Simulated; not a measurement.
Trial structure: C2H3F, drawn as [CH]CF.

```xyz
6

C     -0.3987    -0.1099     0.0551
F     -0.8026     1.1978    -0.1379
C      1.0633    -0.1388     0.4550
H     -1.0087    -0.5674     0.8609
H     -0.5418    -0.6845    -0.8837
H      1.6886     0.3029    -0.3494
```
Charge 0, spin multiplicity 1.

Method: PBE-D3(BJ)/def2-TZVP, restricted as run.

After 20 energy evaluations the energy has fallen by 94.5 kcal/mol and it rearranges, SMILES C=CF. Against the intended bonding: No longer counted as bonds: C1–H5 (1.11 → 2.09 Å). Newly counted as bonds: C3–H5 (2.16 → 1.09 Å). The end point (Cs): minimum.

Final geometry:
Bond lengths (Å): C1–F2 1.354, C1–C3 1.327, C1–H4 1.092, C3–H5 1.088, C3–H6 1.089; angles (°): F2–C1–C3 122.3, F2–C1–H4 111.7, C3–C1–H4 126.0, C1–C3–H5 119.2, C1–C3–H6 121.7, H5–C3–H6 119.1.

Bonds are judged by distance (1.2 times the sum of covalent radii, 1.32 for bridging hydrogen, 1.5 where pieces are held stiffly; atoms across a flat four-ring of two O, N, S or halogen bridges, and doubly bridged s-block atoms, are not joined).
